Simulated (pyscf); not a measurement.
O=W(F)(F)(F)–F + hydrogen (H₂) → HO–WH(F)(F)(F)–F, an addition across a multiple bond or ene-type step (singlet surface; H–H broken, H–O, H–W formed). Single points on ωB97X-D3(BJ)/def2-SVP structures (PySCF, gas phase). Energies in kJ/mol from the separated reactants.

Small-basis levels: PySCF, no dispersion term, spherical d functions. 

Problem. In single points B3LYP/6-31G*+LANL2DZ puts the saddle at 241.8 kJ/mol and the reaction energy at +127.9 kJ/mol. Should these be trusted to within a few kcal/mol? Compare with ωB97M-D3(BJ)/def2-TZVP.

Solution. ωB97M-D3(BJ)/def2-TZVP gives ΔE‡ = 199.6 kJ/mol and ΔE = +94.0 kJ/mol. B3LYP/6-31G*+LANL2DZ lies 42.2 kJ/mol over it in the barrier and 33.9 kJ/mol over it in the reaction energy, so on this step it does not hold to within 12.6 kJ/mol. ωB97M-D3(BJ)/def2-TZVP has limits of its own. At the saddle there is also a short H–W contact that neither side keeps. The same reactants have a lower exit, to O=WH(F)(F)–F + HF (barrier +159.0 kJ/mol at ωB97M-D3(BJ)/def2-TZVP, against +199.6 kJ/mol here). One saddle was located; it need not be the lowest between these sides. In the def2 sets elements past Kr carry core potentials, without spin-orbit coupling.
